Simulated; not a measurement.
The input, for the program:

```yaml
crystal:
  periodic: [false, false, false]
  atoms:
    - {symbol: B, position_ang: [0.000000, 0.000000, 0.000000]}
    - {symbol: B, position_ang: [0.000000, 0.000000, 1.948000]}
basis:
  gaussian: {orbitals: def2-mTZVP}
magnetization: {spin_polarized: false, initial_magnetization: 2}
correlation: {method: ccsd_t, electrons: all}
scf: {omitted_lower_state_checks: [cluster_reference]}
```

```sh
$ dft run in.yaml --threads 1 --pin off --events-out ev --progress --plain --max-ram 2393MiB
```

(1) Roughly how long does this take on 1 thread of Arm Neoverse V1, shared host, and how much host memory?

```
these checks for a lower state are left out or cut short: cluster_reference
346 factors; integrals over basis functions are off by at most 1.6e-3 eV
mean field evaluation 1: about -1334.8517 eV, gradient 3.9e0 eV
mean field evaluation 2: about -1334.8569 eV, gradient 3.9e0 eV
mean field evaluation 4: about -1335.1400 eV, gradient 5.9e-1 eV
mean field evaluation 8: about -1335.1436 eV, gradient 2.2e-4 eV
mean field evaluation 16: about -1335.9533 eV, gradient 2.5e0 eV
mean field evaluation 32: about -1335.1900 eV, gradient 2.2e-2 eV
mean field evaluation 64: about -1336.0350 eV, gradient 1.2e-4 eV
mean field evaluation 96: about -1335.9349 eV, gradient 2.7e0 eV
mean field evaluation 128: about -1336.1554 eV, gradient 5.5e-3 eV
mean field evaluation 160: about -1336.1446 eV, gradient 1.1e-6 eV
mean field -1336.14463647 eV, -49.1024097187 hartree, gradient 1.1e-6 eV, S^2 2.000000; 16 other end points of the search recorded, 0 dependent functions left out
reference -1336.14463647 eV, -49.1024097187 hartree; 6, 4 occupied and 32, 34 virtual orbitals, 346 factors
second order -3.35035389 eV of doubles, -0.05306588 eV of singles
cycle   1  -3.98660047 eV  change   -5.8e-1 eV  update   9.6e-2
cycle   2  -4.39665854 eV  change   -4.1e-1 eV  update   5.9e-2
cycle   3  -4.49594334 eV  change   -9.9e-2 eV  update   3.8e-2
cycle   4  -4.57761772 eV  change   -8.2e-2 eV  update   2.6e-2
cycle   5  -4.62941039 eV  change   -5.2e-2 eV  update   1.4e-2
cycle   6  -4.62580599 eV  change    3.6e-3 eV  update   4.7e-3
cycle   7  -4.63265069 eV  change   -6.8e-3 eV  update   2.0e-3
cycle   8  -4.63286226 eV  change   -2.1e-4 eV  update   8.7e-4
cycle   9  -4.63208941 eV  change    7.7e-4 eV  update   3.1e-4
cycle  10  -4.63263741 eV  change   -5.5e-4 eV  update   1.4e-4
cycle  11  -4.63249578 eV  change    1.4e-4 eV  update   6.0e-5
cycle  12  -4.63252312 eV  change   -2.7e-5 eV  update   3.0e-5
cycle  13  -4.63249921 eV  change    2.4e-5 eV  update   1.3e-5
cycle  14  -4.63249951 eV  change   -3.0e-7 eV  update   5.7e-6
perturbative correction -0.22755676 eV, -0.0083625568 hartree
Total energy: -1341.00469274 eV, -49.2810134926 hartree
Checks for a lower state left out: cluster_reference
```

Results:

(1) 1.4 s wall and 0.16 GiB.
